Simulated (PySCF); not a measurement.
Isomers of C5H7N.

All values: B3LYP/def2-SVPD (PySCF) at PBE0-D3(BJ)/def2-SVP geometries, gas phase, one conformer each. Core orbitals are frozen in the response; Δα² is half the sum of the squared differences of the principal polarisabilities.

**Question.** Rank by dipole moment, lowest first.
A. `[CH2:1]=[C:2]([CH3:3])[CH2:4][C:5]#[N:6]` with C1–C2–C4–C5 121°
B. `[CH2:1]=[N:2][C@:3]12[CH2:4][C@H:5]1[CH2:6]2` with C1–N2–C3–C4 -169°
C. `[CH3:1]/[CH:2]=[CH:3]\[CH2:4][C:5]#[N:6]` with C2–C3–C4–C5 -122°
D. `[H]/[N:2]=[CH:3]/[C@:4]12[CH2:5][C@H:6]1[CH2:7]2` with N2–C3–C4–C5 176°
E. `[H]/[N:2]=[CH:3]\[C@:4]12[CH2:5][C@H:6]1[CH2:7]2` with N2–C3–C4–C5 -175°

**Answer.** B (1.27 D), D (2.16 D), E (2.73 D), A (3.83 D), C (4.42 D).

**Question.** Rank by mean static polarisability, lowest first.
A. `[CH3:1]/[CH:2]=[CH:3]\[CH2:4][C:5]#[N:6]` with C2–C3–C4–C5 -122°
B. `[CH2:1]=[N:2][C@H:3]1[CH2:4][C:5]1=[CH2:6]` with C1–N2–C3–C4 151°
C. `[CH2:1]=[N:2][C@:3]12[CH2:4][C@H:5]1[CH2:6]2` with C1–N2–C3–C4 -169°

**Answer.** A (9.78 Å³), C (10.02 Å³), B (10.70 Å³).

**Question.** Rank by HOMO energy, highest first.
A. `[H]/[N:2]=[CH:3]/[C@:4]12[CH2:5][C@H:6]1[CH2:7]2` with N2–C3–C4–C5 176°
B. `[CH2:1]=[N:2][C@H:3]1[CH2:4][C:5]1=[CH2:6]` with C1–N2–C3–C4 151°
C. `[H]/[N:2]=[CH:3]\[C@:4]12[CH2:5][C@H:6]1[CH2:7]2` with N2–C3–C4–C5 -175°
D. `[CH3:1]/[CH:2]=[CH:3]/[CH2:4][C:5]#[N:6]` with C2–C3–C4–C5 -121°
E. `[CH2:1]=[N:2][C@:3]12[CH2:4][C@H:5]1[CH2:6]2` with C1–N2–C3–C4 -169°

**Answer.** E (-6.54 eV), A (-6.84 eV), C (-7.04 eV), B (-7.20 eV), D (-7.55 eV).

All values together:

```
                 SMILES  μ (D)  HOMO (eV)  LUMO (eV)  α (Å³)  Δα (Å³)  ΔSCF removal energy (eV)
     C=N[C@]12C[C@H]1C2   1.27      -6.54      -0.81   10.02     4.90                      8.68
             C/C=C/CC#N   4.40      -7.55      -0.48    9.87     5.28                      9.86
[H]/N=C/[C@]12C[C@H]1C2   2.16      -6.84      -0.64    9.78     4.16                      8.98
            C=CC(=N)C=C   2.07      -7.13      -2.14   10.61     7.34                      9.20
[H]/N=C\[C@]12C[C@H]1C2   2.73      -7.04      -0.63    9.65     3.80                      9.18
         C=N[C@H]1CC1=C   1.39      -7.20      -0.79   10.70     5.38                      9.29
             C/C=C\CC#N   4.42      -7.54      -0.44    9.78     5.01                      9.87
             C=C(C)CC#N   3.83      -7.64      -0.60    9.63     3.78                     10.00
```

Conformers: `[CH2:1]=[N:2][C@:3]12[CH2:4][C@H:5]1[CH2:6]2` with C1–N2–C3–C4 -169°; `[CH3:1]/[CH:2]=[CH:3]/[CH2:4][C:5]#[N:6]` with C2–C3–C4–C5 -121°; `[H]/[N:2]=[CH:3]/[C@:4]12[CH2:5][C@H:6]1[CH2:7]2` with N2–C3–C4–C5 176°; `[CH2:1]=[CH:2][C:3](=[NH:4])[CH:5]=[CH2:6]` with C1–C2–C3–N4 -24°, C2–C3–C5–C6 177°; `[H]/[N:2]=[CH:3]\[C@:4]12[CH2:5][C@H:6]1[CH2:7]2` with N2–C3–C4–C5 -175°; `[CH2:1]=[N:2][C@H:3]1[CH2:4][C:5]1=[CH2:6]` with C1–N2–C3–C4 151°; `[CH3:1]/[CH:2]=[CH:3]\[CH2:4][C:5]#[N:6]` with C2–C3–C4–C5 -122°; `[CH2:1]=[C:2]([CH3:3])[CH2:4][C:5]#[N:6]` with C1–C2–C4–C5 121°.

**Question.** By how much does the ΔSCF value exceed −ε(HOMO) over the species that have both?

**Answer.** By 2.06 to 2.37 eV, 2.20 eV on average, over 8 species.

Time and hardware: 8 timed runs behind this (TDDFT B3LYP/def2-SVPD; inputs of 13 atoms) needed 47 s to 2.4 min of wall time each (median 58 s), on one thread of various Arm Neoverse and Intel Xeon processors (where recorded). Some hosts were shared with other jobs.
